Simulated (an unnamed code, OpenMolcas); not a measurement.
**[CF3]− (SMILES F[C-](F)F): the energy, rung by rung**

[CF3]−: 4 atoms, total charge -1, spin state singlet. As SMILES, `F[C-](F)F`. The shape is that of a PBE0-D4/def2-TZVPD optimisation.

```csv
atom,x (Å),y (Å),z (Å)
F,-1.2221,0.0388,0.3319
C,-0.0667,-0.1005,-0.4815
F,0.6702,-1.0344,0.2937
F,0.6187,1.0961,-0.1442
```

Quantity: the energy change with the C2–F4 bond stretched from 1.420 to 3.549 Å, in eV. The values are calculated.

```csv
level,kind,program,value (eV),less FCI/STO-3G,CPU time (all runs)
HF/STO-3G (restricted),Hartree–Fock,unnamed code,7.85,+3.65,0.18 s
SVWN5/STO-3G (restricted),LDA,unnamed code,4.50,+0.30,1.2 s
PBE/STO-3G (restricted),GGA,unnamed code,3.87,-0.33,2 s
r2SCAN/STO-3G (restricted),meta-GGA,OpenMolcas,4.20,0.00,-
M06-2X/STO-3G (restricted),hybrid meta-GGA,OpenMolcas,6.13,+1.93,-
HSE06/STO-3G (restricted),range-separated hybrid,unnamed code,5.08,+0.88,2.4 s
MP2/STO-3G (restricted),perturbation theory,unnamed code,5.30,+1.10,0.24 s
CCSDT(Q)/STO-3G (restricted),coupled cluster or CI,unnamed code,4.47,+0.27,1.4 s
FCI/STO-3G,exact in the basis,unnamed code,4.20,0.00,2.6 s
```

FCI/STO-3G is exact within its basis and frozen core, so for wave-function methods in that basis the difference is their error; functionals converge differently with the basis, so for them it is only a difference. A spin-restricted reference rises too steeply as a bond breaks; here HF/STO-3G, M06-2X/STO-3G, HSE06/STO-3G, MP2/STO-3G lie well above the multireference or unrestricted value. Where it was recorded, the anion's HOMO is positive in r2SCAN/STO-3G, M06-2X/STO-3G: a fault of the level (basis or self-interaction), which says nothing on whether the real anion is bound. Sets without diffuse functions describe the anion poorly. The first shape isn't each level's own minimum. The values span 3.87 to 7.85 eV. All rows use very small basis sets, so none should be taken for the real molecule's value. In so small a basis fixed costs decide the times, and correlated methods can beat functionals. Times are those of the runs behind each value, whatever else they computed, on shared processors of several kinds: orders of magnitude only.

Hardware used for the timed runs behind this: one thread of Arm Neoverse V2. The hosts were shared, and the unnamed code was a development build.
